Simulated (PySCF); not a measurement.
Species: C₅H₉O (doublet state).
Structure used (GFN2-xTB), in Å, numbered top down from 1:
```xyz
15
C5H9O angstrom
C      2.2706    0.1153    0.0609
C      0.8900   -0.0490    0.6824
C     -0.1972   -0.1392   -0.3939
C     -1.5481   -0.3394    0.1506
C     -2.6825    0.2716   -0.4356
O     -2.6494    1.0406   -1.3921
H      2.5158   -0.7417   -0.5629
H      3.0282    0.2027    0.8362
H      2.3075    1.0105   -0.5554
H      0.6764    0.8042    1.3290
H      0.8689   -0.9500    1.2993
H     -0.2030    0.7491   -1.0320
H      0.0477   -0.9905   -1.0458
H     -1.6790   -0.9818    1.0085
H     -3.6503    0.0056    0.0288
```

The hyperfine couplings belong to this conformer and change with its torsions.

The species is `CCC[CH]C=O` [radical].

Theory: PySCF 2.14.0, UKS B3LYP, pcH-1 on C H O, non-relativistic, mean-field spin-orbit, GIAO. Isolated species at its GFN2-xTB geometry (one conformer only). Couplings are sensitive to structure, and on GFN2-xTB geometries they can be far from those on DFT ones. Stability of the SCF solution: not tested.

(1) Break the g tensor into its mass correction, gauge correction and orbital-Zeeman/spin–orbit terms.

(2) At 9.572 GHz, how far is the centre of the isotropic spectrum from where a free electron (g = 2.002319) resonates?

(3) What effective moment and Curie constant follow for a powder?

(4) What are the electron Larmor frequencies g μB B/h along the three axes at 330 mT?

(5) In a frozen sample, at which fields do the three g values resonate at 9.5, 34, 94 and 263 GHz (hyperfine left aside), and which band first spreads them over more than twice a line width of 0.5 mT?

Answers

(1) 
```tsv
Δg (ppt)	1	2	3
relativistic mass correction	-0.19	-0.19	-0.19
gauge correction	-0.01	0.04	0.03
orbital Zeeman/spin–orbit	0.00	2.09	6.51
total	-0.21	1.93	6.35
```

So g = 2.00211, 2.00425, 2.00866 and g_iso = 2.00501; the tensor is rhombic: the two nearest values differ by 33 % of g3 − g1. Axes: g3 points within 8° of the C5–O6 bond.

(2) B = hν/(g μB) with μB/h = 13.99624 MHz/mT gives 341.55 mT for the free electron and 341.09 mT at g_iso, 0.46 mT lower.

(3) With the mean of g² = 4.0201 and S(S+1) = 0.75: μ_eff = √(⟨g²⟩S(S+1)) = 1.736 μB and χT = 0.12505·⟨g²⟩·S(S+1) = 0.377 cm³ K/mol (cgs; spin-Hamiltonian part alone).

(4) 9.2473, 9.2572, 9.2775 GHz for g1, g2 and g3, a range of 30.3 MHz.

(5) 
```json
{"band": "X", "GHz": "9.5", "B(g3) mT": "337.91", "B(g2) mT": "338.66", "B(g1) mT": "339.02", "spread mT": "1.11"}
{"band": "Q", "GHz": "34.0", "B(g3) mT": "1209.37", "B(g2) mT": "1212.03", "B(g1) mT": "1213.33", "spread mT": "3.96"}
{"band": "W", "GHz": "94.0", "B(g3) mT": "3343.56", "B(g2) mT": "3350.92", "B(g1) mT": "3354.50", "spread mT": "10.94"}
{"band": "J", "GHz": "263.0", "B(g3) mT": "9354.85", "B(g2) mT": "9375.44", "B(g1) mT": "9385.47", "spread mT": "30.62"}
```

The spread grows in proportion to the frequency. X band is the first where it exceeds 1.0 mT.

The largest Mulliken spin populations are on C4 (+0.80), O6 (+0.34), C5 (-0.11) and C3 (-0.07). The angles at C4 add up to 360.0°, so it is planar; its axial dipolar tensor and the negative coupling of its proton fit spin in a p orbital normal to that plane.

The HOMO–LUMO gaps are 7.01 eV among the α and 3.50 eV among the β orbitals.

Time and hardware: the PySCF run behind this (15 atoms in its input) took 69 s (wall time) on one thread of Arm Neoverse N1, with a peak memory of 0.86 GiB. The host was shared, so the time is rough.
